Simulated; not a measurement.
C4H6, SMILES `CC1C=C1` (charge 0, multiplicity 1).

Computed with frozen-core CCSD(T)/cc-pVDZ // B3LYP-D3(BJ)/def2-TZVP.

Input:
```yaml
crystal:
  periodic: [false, false, false]
  atoms:
    - { symbol: C, position_ang: [-1.270889, -0.137409, -0.163847] }
    - { symbol: C, position_ang: [0.111708, -0.25642, 0.44365] }
    - { symbol: C, position_ang: [1.151402, 0.816584, 0.273202] }
    - { symbol: C, position_ang: [1.35516, -0.262869, -0.402009] }
    - { symbol: H, position_ang: [-1.240304, 0.445553, -1.086594] }
    - { symbol: H, position_ang: [-1.685063, -1.12201, -0.398531] }
    - { symbol: H, position_ang: [-1.96372, 0.354228, 0.524873] }
    - { symbol: H, position_ang: [0.126194, -0.833293, 1.370264] }
    - { symbol: H, position_ang: [1.459729, 1.811796, 0.541405] }
    - { symbol: H, position_ang: [1.955783, -0.81616, -1.102413] }
basis:
  gaussian: { orbitals: cc-pVDZ }
correlation:
  method: ccsd_t
```

Output:

```
Functional definition: HF
784 factors; integrals over basis functions are off by at most 1.3e-3 eV
mean field evaluation 1: about -4212.0303 eV, gradient 2.7e1 eV
mean field evaluation 2: about -4212.0328 eV, gradient 2.7e1 eV
mean field evaluation 4: about -4214.2911 eV, gradient 3.1e0 eV
mean field evaluation 8: about -4214.3211 eV, gradient 2.6e-2 eV
mean field evaluation 16: about -4214.3186 eV, gradient 5.1e-1 eV
mean field -4214.32115060 eV, -154.8734457152 hartree, gradient 1.5e-6 eV, S^2 0.000000; 0 other end points of the search recorded, 0 dependent functions left out
4 core orbitals not correlated
reference -4214.32115060 eV, -154.8734457152 hartree; 11, 11 occupied and 71, 71 virtual orbitals, 784 factors
second order -14.78957357 eV of doubles, -0.00000000 eV of singles
cycle   1  -15.42180819 eV  change   -6.3e-1 eV  update   8.0e-2
cycle   2  -15.85909460 eV  change   -4.4e-1 eV  update   2.6e-2
cycle   3  -15.92294527 eV  change   -6.4e-2 eV  update   9.5e-3
cycle   4  -15.92637575 eV  change   -3.4e-3 eV  update   3.0e-3
cycle   5  -15.92787727 eV  change   -1.5e-3 eV  update   8.4e-4
cycle   6  -15.92780230 eV  change    7.5e-5 eV  update   2.4e-4
cycle   7  -15.92776989 eV  change    3.2e-5 eV  update   5.6e-5
cycle   8  -15.92777420 eV  change   -4.3e-6 eV  update   1.8e-5
perturbative correction -0.57295355 eV, -0.0210556546 hartree
Total energy: -4230.82187835 eV, -155.4798362753 hartree
```
